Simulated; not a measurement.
We consider fcc Ir, described by PBE (plane waves, PAW).

A relaxed, unreconstructed slab of the (100) face has 8 atoms, two equal faces of 7.495 Å² each and an energy of -95479.8005 eV. A bulk cell of 2 atoms with the same orientation and in-plane k mesh has -23870.6248 eV. Energies are extrapolated to zero smearing.

Numerical settings: plane-wave cutoff 500 eV, 20×20×1 k mesh (along the axes of the cell as run), Fermi–Dirac smearing 0.1 eV, scalar-relativistic PAW data made under PBE.

Worked out: γ = (E_slab − N E_bulk per atom)/2A = [-95479.8005 − 8 × (-23870.6248/2)]/(2 × 7.495) = 0.1800 eV/Å². With 16.022 J/m² per eV/Å² this is 2.88 J/m², or 1.35 eV per surface cell and face.

The program is a code for electronic structure.
